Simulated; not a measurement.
# CCl4: energies up the ladder

The task here is to estimate one member of a computed series from the others.

Program: an electronic-structure code. Level of theory: the levels named in each step. These are calculated values, not measurements.

**Starting point**

Bond lengths: Cl1–C2 1.769 Å, C2–Cl3 1.769 Å, C2–Cl4 1.769 Å, C2–Cl5 1.769 Å. Angles: Cl1–C2–Cl3 109.4°, Cl1–C2–Cl4 109.5°, Cl1–C2–Cl5 109.5°, Cl3–C2–Cl4 109.5°, Cl3–C2–Cl5 109.5°, Cl4–C2–Cl5 109.4°.

Structure file:

```xyz
5

Cl    1.3507   -1.1389   -0.0911
C     0.0002   -0.0003   -0.0001
Cl    0.6252    1.6549   -0.0016
Cl   -1.0619   -0.2319   -1.3958
Cl   -0.9130   -0.2839    1.4884
```

The first run:

Input file input.yaml:

```yaml
crystal:
  periodic: [false, false, false]
  atoms:
    - { symbol: Cl, position_ang: [1.34559044, -1.13559841, -0.09034627] }
    - { symbol: C, position_ang: [0.00021449, -1.414e-05, -1.806e-05] }
    - { symbol: Cl, position_ang: [0.62234369, 1.6494407, -0.00200569] }
    - { symbol: Cl, position_ang: [-1.05784156, -0.23065616, -1.39108698] }
    - { symbol: Cl, position_ang: [-0.90923707, -0.283242, 1.48336701] }
basis:
  gaussian: { orbitals: def2-TZVPP }
hamiltonian:
  xc: pbe0
  dispersion: d4
phonons: {}
```

Run with:

```
$ dft run input.yaml --threads 4 --pin off --max-ram 10240MiB --backend cpu --events-out ev --progress --plain --runs-dir out
```

Steps of the session up to this table: Frequencies, PBE0-D4/def2-TZVPP; Single point, PBE-D4/def2-TZVPP; Single point, r2SCAN-D4/def2-TZVPP; Single point, B3LYP-D4/def2-TZVPP; Single point, wB97M-V/def2-TZVPP; Single point, B2PLYP/def2-TZVPP; Single point, LDA/def2-TZVPP; Single point, PBE0-D4/def2-SVP; Single point, PBE-D4/def2-SVP; Single point, CCSD(T)/def2-TZVPP; Single point, MP2/def2-QZVPP; The cation of multiplicity 2 at the same geometry, PBE0-D4/def2-TZVPP; The cation of multiplicity 2 at the same geometry, PBE-D4/def2-TZVPP; The cation of multiplicity 2 at the same geometry, r2SCAN-D4/def2-TZVPP; The cation of multiplicity 2 at the same geometry, B3LYP-D4/def2-TZVPP; The cation of multiplicity 2 at the same geometry, wB97M-V/def2-TZVPP; The cation of multiplicity 2 at the same geometry, B2PLYP/def2-TZVPP; The cation of multiplicity 2 at the same geometry, CCSD(T)/def2-TZVPP; The cation of multiplicity 2 at the same geometry, MP2/def2-QZVPP.

One table of the session follows, with a row left open; its other results are not shown here.

It belongs to the step «Vertical ionisation energy». 

```
               level  vertical ionisation energy (eV)
   PBE-D4/def2-TZVPP                           10.519
r2SCAN-D4/def2-TZVPP                           10.825
 B3LYP-D4/def2-TZVPP                           11.029
  wB97M-V/def2-TZVPP                           11.506
   B2PLYP/def2-TZVPP                           11.271
  CCSD(T)/def2-TZVPP                                ?
      MP2/def2-QZVPP                           12.184
         CCSD(T)/CBS                           11.775
```

Q: Estimate the row for CCSD(T)/def2-TZVPP from the others.

**Answer.** vertical ionisation energy (eV): 11.549. In the column «vertical ionisation energy (eV)» it lies between wB97M-V/def2-TZVPP (11.506) and CCSD(T)/CBS (11.775).

Time and hardware: 19 of the runs behind this (inputs of 5 atoms) needed 0.32 s to 5.3 min of wall time each (median 7.3 s), on 4 threads of Intel Xeon 6975P-C (Granite Rapids). Among them: PBE-D4/def2-SVP single point, 0.32 s; LDA/def2-TZVPP single point, 0.61 s; B3LYP-D4/def2-TZVPP single point, 1.5 s; B2PLYP/def2-TZVPP single point, 2.2 s; CCSD(T)/def2-TZVPP single point, 6.8 s; PBE0-D4/def2-TZVPP vibrational analysis, 19 s. This isn't a like-for-like benchmark. The hosts were shared, so the times are rough. The program was a development build.
